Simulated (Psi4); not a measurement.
**SVWN5/def2-SVP run of C3H5F (allyl fluoride)**

What is the vertical ionisation energy of C3H5F (allyl fluoride) at SVWN5/def2-SVP? 

The calculation is run with Psi4 1.11.

2 further runs of the same task are left out: 2 set aside as unsound or not needed.

## Step 1: The molecule

C3H5F: 9 atoms, total charge 0, spin state singlet. As SMILES, `C=CCF`. The shape is that of a PBE0-D4/def2-TZVP optimisation. This is one conformer, not always the lowest.

Bond lengths: C1–C2 1.324 Å, C2–C3 1.486 Å, C3–F4 1.387 Å, C1–H5 1.084 Å, C1–H6 1.086 Å, C2–H7 1.087 Å, C3–H8 1.096 Å, C3–H9 1.094 Å. Some angles: C1–C2–C3 123.6°, C2–C3–F4 110.3°, C1–C2–H7 120.6°, C3–C2–H7 115.9°, C2–C1–H5 121.7°, C2–C1–H6 121.3°, C2–C3–H8 111.1°, C2–C3–H9 111.2°, F4–C3–H8 106.9°, F4–C3–H9 108.2°.

## Step 2: Energy and gradient at SVWN5/def2-SVP

calc.in

```
memory 1600 MB

molecule molecule1 {
  0 1
  C     -1.09226170     2.12121757    -1.14895348
  C      0.66612846     0.40704701    -0.66782921
  C      0.37889009    -1.61155844     1.26328191
  F      0.81352710    -3.96502335     0.19331898
  H     -0.79840929     3.60786512    -2.52599691
  H     -2.89449351     2.10515490    -0.16837460
  H      2.45626602     0.43595982    -1.67524221
  H      1.75706735    -1.38101185     2.79150343
  H     -1.52463104    -1.61061358     2.06868319
  units bohr
  symmetry c1
  no_reorient
  no_com
}

set globals {
  basis def2-SVP
  puream true
  e_convergence 1e-09
  d_convergence 1e-08
  scf_type pk
  dft_radial_points 99
  dft_spherical_points 590
}

energy_value, wavefunction = gradient("scf", dft_functional={"name": "SVWN5", "x_functionals": {"LDA_X": {}}, "c_functionals": {"LDA_C_VWN": {}}}, return_wfn=True)
oeprop(wavefunction, "WIBERG_LOWDIN_INDICES", "QUADRUPOLE", "MAYER_INDICES", title="SCF")
```

Run with:

```
$ psi4 -n 1 calc.in calc.out
```

calc.out, cut to the lines that bear on the results:

```text
[...]
  Running in c1 symmetry.
[...]
  Nuclear repulsion =  114.580608380919884
[...]
  Multiplicity = 1
[...]
  Nalpha       = 16
  Nbeta        = 16
[...]
    Number of basis functions: 81
[...]
   @RKS iter   1:  -214.85986579061762   -4.73626e-02   9.72739e-03 DIIS/ADIIS
[...]
   @RKS iter  12:  -215.22554254560174   -7.10543e-13   2.60969e-09 DIIS
[...]
    Orbital Energies [Eh]
    ---------------------
    Doubly Occupied:
       1A    -24.062594     2A     -9.853523     3A     -9.797170
       4A     -9.793614     5A     -1.051908     6A     -0.714077
       7A     -0.609469     8A     -0.511575     9A     -0.452531
      10A     -0.436504    11A     -0.419332    12A     -0.381376
      13A     -0.336675    14A     -0.287978    15A     -0.280908
      16A     -0.252697
[...]
  @RKS Final Energy:  -215.22554254560174
   => Energetics <=
    Nuclear Repulsion Energy =            114.5806083809198839
    One-Electron Energy =                -522.8404732757942384
    Two-Electron Energy =                 219.7988110699916433
    DFT Exchange-Correlation Energy =     -26.7644887207190578
    Empirical Dispersion Energy =           0.0000000000000000
    VV10 Nonlocal Energy =                  0.0000000000000000
    Total Energy =                       -215.2255425456017406
[...]
  -Total Gradient:
     Atom            X                  Y                   Z
    ------   -----------------  -----------------  -----------------
       1       -0.000808172427    -0.000108189741     0.000261125046
       2        0.003784434269     0.010705041351    -0.012399125874
       3       -0.005932945095     0.012187298039     0.022535576144
       4        0.000714959281    -0.008047495103    -0.002715649639
       5       -0.001938616509    -0.009844494945     0.009349868926
       6        0.011894285328     0.000424060994    -0.006884015367
       7       -0.012029307713     0.000472477501     0.006434158986
       8       -0.008449147081    -0.003496857931    -0.010483894115
       9        0.012764668723    -0.002292194209    -0.006091831542
[...]
 Multipole Moments:
 ------------------------------------------------------------------------------------
     Multipole            Electronic (a.u.)      Nuclear  (a.u.)        Total (a.u.)
 ------------------------------------------------------------------------------------
 L = 1.  Multiply by 2.5417464519 to convert [e a0] to [Debye]
 Dipole X            :         -6.1138462            6.0340845           -0.0797616
 Dipole Y            :         27.6416188          -27.0276189            0.6139999
 Dipole Z            :          1.3190258           -1.0905610            0.2284648
 Magnitude           :                                                    0.6599651
 L = 2.  Multiply by 1.3450342976 to convert [e a0^2] to [Debye ang]
 Quadrupole XX       :        -53.9991907           37.0989381          -16.9002527
 Quadrupole XY       :         53.0235403          -52.8431976            0.1803427
[...]
```

It took 12 s on 1 thread of Intel Xeon Platinum 8488C (Sapphire Rapids), shared host; peak memory 0.56 GiB.

## Step 3: The doublet cation at the same level

input.in

```
memory 1600 MB

molecule molecule1 {
  1 2
  C
  C 1 1.324191
  C 2 1.48608 1 123.55492
  F 3 1.387265 2 110.3456 1 126.14046
  H 1 1.08355 2 121.72294 3 177.89256
  H 1 1.085759 5 116.94543 2 179.63325
  H 2 1.087109 1 120.55705 5 -0.9041
  H 3 1.095791 4 106.90686 2 -120.88558
  H 3 1.093755 8 108.98446 4 116.71624
  units angstrom
  symmetry c1
  no_reorient
  no_com
}

set globals {
  basis def2-SVP
  reference uks
  puream true
  e_convergence 1e-09
  d_convergence 1e-08
  scf_type pk
  dft_radial_points 99
  dft_spherical_points 590
  maxiter 200
}

E, wfn = gradient("scf", dft_functional={"name": "SVWN5", "x_functionals": {"LDA_X": {}}, "c_functionals": {"LDA_C_VWN": {}}}, return_wfn=True)
oeprop(wfn, "MULLIKEN_CHARGES", "WIBERG_LOWDIN_INDICES", "DIPOLE")
print_variables()
```

Run with:

```
$ psi4 -i input.in -o input.out -n 1
```

input.out, cut to the lines that bear on the results:

```text
[...]
  Running in c1 symmetry.
[...]
  Nuclear repulsion =  114.580614677986702
[...]
  Multiplicity = 2
[...]
  Nalpha       = 16
  Nbeta        = 15
[...]
    Number of basis functions: 81
[...]
   @UKS iter   1:  -214.35630709782004    4.56196e-01   1.09770e-02 ADIIS/DIIS
[...]
   @UKS iter  16:  -214.84281594658370   -2.10321e-12   3.18113e-09 DIIS
[...]
   @S^2 Observed:                7.508977131E-01
[...]
  @UKS Final Energy:  -214.84281594658370
   => Energetics <=
    Nuclear Repulsion Energy =            114.5806146779867021
    One-Electron Energy =                -514.2687541433184606
    Two-Electron Energy =                 211.2584185554701719
    DFT Exchange-Correlation Energy =     -26.4130950367221153
    Empirical Dispersion Energy =           0.0000000000000000
    VV10 Nonlocal Energy =                  0.0000000000000000
    Total Energy =                       -214.8428159465836984
[...]
  -Total Gradient:
     Atom            X                  Y                   Z
    ------   -----------------  -----------------  -----------------
       1        0.006264238891     0.001511081473     0.054843040263
       2        0.006155894169     0.022691628080    -0.073355255307
       3       -0.053708530343    -0.033067461126    -0.003541542132
       4        0.026507772514    -0.002586051773     0.015717511719
       5       -0.000077477075    -0.014249298866     0.008677864384
       6       -0.001502495204     0.013138251928     0.009456856108
       7       -0.008174273143    -0.014354169762    -0.009503030414
       8        0.023903716496     0.006164113930    -0.008881618355
       9        0.000627657506     0.020747199368     0.006587827363
[...]
 Multipole Moments:
 ------------------------------------------------------------------------------------
     Multipole            Electronic (a.u.)      Nuclear  (a.u.)        Total (a.u.)
 ------------------------------------------------------------------------------------
 L = 1.  Multiply by 2.5417464519 to convert [e a0] to [Debye]
 Dipole X            :          1.9786018           -2.9708232           -0.9922214
 Dipole Y            :         -0.9412430            1.3094497            0.3682067
 Dipole Z            :          3.3719646           -4.7244044           -1.3524398
 Magnitude           :                                                    1.7173156
[...]
```

Wall time 22 s (1 thread of Intel Xeon Platinum 8488C (Sapphire Rapids), shared host); peak memory 0.58 GiB.

## Step 4: Results

At SVWN5/def2-SVP:

| quantity | value |
| --- | --- |
| singlet C3H5F: total energy | -215.22554 Eh |
| singlet C3H5F: dipole moment | 1.68 D |
| singlet C3H5F: HOMO energy | -6.88 eV |
| singlet C3H5F: LUMO energy | -1.29 eV |
| singlet C3H5F: HOMO–LUMO gap | 5.59 eV |
| singlet C3H5F: largest force on an atom | 1.352 eV/Å |
| doublet cation: total energy | -214.84282 Eh |
| doublet cation: HOMO energy (highest over α and β) | -14.57 eV |
| doublet cation: LUMO energy (lowest over α and β) | -13.94 eV |
| doublet cation: ⟨S²⟩ | 0.751 |
| doublet cation: largest force on an atom | 3.961 eV/Å |
| vertical ionisation energy (to the doublet cation) | 10.415 eV |

What this shows: Removing an electron at fixed nuclei costs 10.41 eV (1005 kJ/mol). The largest force (singlet C3H5F) is 1.35 eV/Å: the shape isn't a stationary point for this species at this level. The negative HOMO energy of the first species, 6.88 eV, lies 3.54 eV below that difference.
